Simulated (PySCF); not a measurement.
**B3LYP/def2-SVPD run of C2H4O (acetaldehyde)**

Aim: the vertical electron affinity of C2H4O (acetaldehyde) at B3LYP/def2-SVPD, from 2 runs. The job is set up through a Python script.

Program for the calculation: PySCF 2.14.0.

3 further runs of the same task are left out: 3 set aside as unsound or not needed.

## 1. Starting point

The species is C2H4O (7 atoms), meant as a singlet with charge 0. SMILES: `CC=O`. The coordinates come from a GFN2-xTB relaxation.

Bond lengths: C1–C2 1.499 Å, C2–O3 1.198 Å, C1–H4 1.089 Å, C1–H5 1.089 Å, C1–H6 1.085 Å, C2–H7 1.108 Å. Angles: C1–C2–O3 124.8°, C1–C2–H7 114.6°, O3–C2–H7 120.6°, C2–C1–H4 108.9°, C2–C1–H5 109.3°, C2–C1–H6 111.9°, H4–C1–H5 107.0°, H4–C1–H6 109.7°, H5–C1–H6 110.0°.

## 2. The energy at B3LYP/def2-SVPD

Contents of mol.xyz:

```xyz
7
C2H4O
C     -0.508020     0.328100    -0.228290
C      0.673160    -0.419700     0.312500
O      1.208210    -1.341800    -0.233890
H     -1.346990    -0.359890    -0.325590
H     -0.276690     0.690390    -1.228750
H     -0.789060     1.158230     0.410870
H      1.039390    -0.055330     1.293150
```

Contents of run.py:

```python
from pyscf import gto, dft

system = gto.M(
    atom='mol.xyz',
    verbose=3,
    charge=0,
    basis='def2-svpd',
    max_memory=1860,
)

myscf = dft.RKS(system, xc='b3lyp')
myscf.grids.level = 5
myscf.conv_tol = 1e-10
myscf.kernel()
if not myscf.converged:
    myscf = myscf.newton().run(myscf.mo_coeff, myscf.mo_occ)

e_tot = myscf.e_tot
print(f'total energy: {e_tot:.8f} hartree')
```

The run is started by

```bash
$ OMP_NUM_THREADS=1 python run.py
```

What it wrote:

```text
converged SCF energy = -153.727540403989
total energy: -153.72754040 hartree
```

It took 24 s on 1 thread of Intel Xeon Platinum 8488C (Sapphire Rapids), shared host; peak memory 0.47 GiB.

## 3. The doublet anion

Contents of input.py:

```python
from pyscf import gto, dft

mol = gto.Mole()
mol.atom = '''
C       -0.508020       0.328100      -0.228290
C        0.673160      -0.419700       0.312500
O        1.208210      -1.341800      -0.233890
H       -1.346990      -0.359890      -0.325590
H       -0.276690       0.690390      -1.228750
H       -0.789060       1.158230       0.410870
H        1.039390      -0.055330       1.293150
'''
mol.charge = -1
mol.spin = 1
mol.max_memory = 1860
mol.basis = 'def2-svpd'
mol.verbose = 3
mol.build()

mf = dft.UKS(mol)
mf.xc = 'b3lyp'
mf.conv_tol = 1e-10
mf.grids.level = 5
mf.kernel()
if not mf.converged:
    mf = mf.newton().run(mf.mo_coeff, mf.mo_occ)

e_tot = mf.e_tot
print('E(%s) = %.9f' % ('B3LYP', e_tot))
```

The run is started by

```bash
$ OMP_NUM_THREADS=1 python input.py
```

What it wrote:

```text
WARN: HOMO -0.110361044032344 >= LUMO -0.110361044032343

converged SCF energy = -153.680024450562  <S^2> = 0.75350282  2S+1 = 2.0034998
E(B3LYP) = -153.680024451
```

It took 49 s on 1 thread of Intel Xeon Platinum 8488C (Sapphire Rapids), shared host; peak memory 0.48 GiB.

## 4. What came out

Level: B3LYP/def2-SVPD.

| quantity | value |
| --- | --- |
| singlet C2H4O: total energy | -153.72754 Eh |
| singlet C2H4O: dipole moment | 2.81 D |
| singlet C2H4O: HOMO energy | -7.36 eV |
| singlet C2H4O: LUMO energy | -1.25 eV |
| singlet C2H4O: HOMO–LUMO gap | 6.11 eV |
| doublet anion: total energy | -153.68002 Eh |
| doublet anion: HOMO energy (highest over α and β) | 3.74 eV |
| doublet anion: LUMO energy (lowest over α and β) | 4.98 eV |
| doublet anion: ⟨S²⟩ | 0.754 |
| vertical electron affinity (to the doublet anion) | -1.293 eV |

In words: The anion lies 1.29 eV (30 kcal/mol) above the neutral: the electron isn't bound at this level, and such a value depends on the basis. Mulliken charges (singlet C2H4O) run from -0.31 on H7 to +0.50 on C1; in a basis this large or diffuse they mean little. Mulliken charges (doublet anion) run from -0.49 on O3 to +0.46 on C1; in a basis this large or diffuse they mean little. The HOMO (doublet anion) lies at positive energy, 3.74 eV; only total energies tell whether the electron is bound.
